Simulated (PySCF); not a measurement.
# Choosing a basis for TDDFT

Species: tetrahydrothiophene, C4H8S.
InChI=1S/C4H8S/c1-2-4-5-3-1/h1-4H2

TDDFT with PBE0 (PySCF), vertical singlets, core orbitals frozen in the response, spherical d and f functions. The structure is a single PBE0-D3(BJ)/def2-SVP conformer in the gas phase; no vibrational or solvent corrections.

| basis | functions | diffuse | S1 (eV) | S2 (eV) | S3 (eV) | S4 (eV) | S5 (eV) | LUMO (eV) | α (au) |
| --- | --- | --- | --- | --- | --- | --- | --- | --- | --- |
| 6-31G* | 90 | no | 5.47 | 6.93 | 7.78 | 7.88 | 8.62 | 1.34 | 55.5 |
| 6-31+G* | 110 | yes | 5.14 | 5.43 | 6.03 | 6.14 | 6.38 | 0.32 | 62.4 |
| def2-SVP | 114 | no | 5.67 | 6.38 | 7.21 | 7.54 | 7.76 | 1.52 | 55.8 |
| def2-SVPD | 171 | yes | 5.19 | 5.67 | 6.22 | 6.25 | 6.75 | 0.60 | 66.8 |
| aug-cc-pVDZ | 191 | yes | 5.08 | 5.12 | 5.59 | 5.83 | 5.92 | -0.13 | 67.9 |
| def2-TZVP | 209 | no | 5.26 | 5.97 | 6.81 | 6.98 | 7.26 | 0.97 | 63.8 |
| def2-TZVPD | 266 | yes | 5.03 | 5.37 | 5.85 | 5.96 | 6.33 | 0.26 | 68.0 |

**Question.** How much do these states and the polarisability depend on the basis?

**Answer.** States are compared by their number. Against the largest diffuse basis here (def2-TZVPD, itself not a converged limit), sets without diffuse functions differ by up to 0.64 eV in S1 and 2.29 eV in S5; the smaller diffuse sets differ by up to 0.16 and 0.42 eV. State by state, the largest deviation of a set without diffuse functions is S1 0.64, S2 1.56, S3 1.93, S4 1.93, S5 2.29 eV. The same number needn't mean the same state in each row. Against def2-TZVPD the polarisability deviates by -18% in 6-31G*, -8% in 6-31+G*, -18% in def2-SVP, -2% in def2-SVPD, 0% in aug-cc-pVDZ, -6% in def2-TZVP. A single + in a Pople set puts diffuse functions on heavy atoms only.

Wall time of the runs with 13 atoms in the input: TDDFT PBE0/6-31+G*, 11 s; TDDFT PBE0/6-31G*, 14 s; TDDFT PBE0/def2-SVP, 18 s; TDDFT PBE0/aug-cc-pVDZ, 23 s; TDDFT PBE0/def2-TZVPD, 44 s; TDDFT PBE0/def2-TZVP, 44 s; TDDFT PBE0/def2-SVPD, 52 s. They ran on one thread of Arm Neoverse N1 or Intel Xeon Platinum 8488C. Each time covers all that its run computed. The hosts were shared with other jobs.
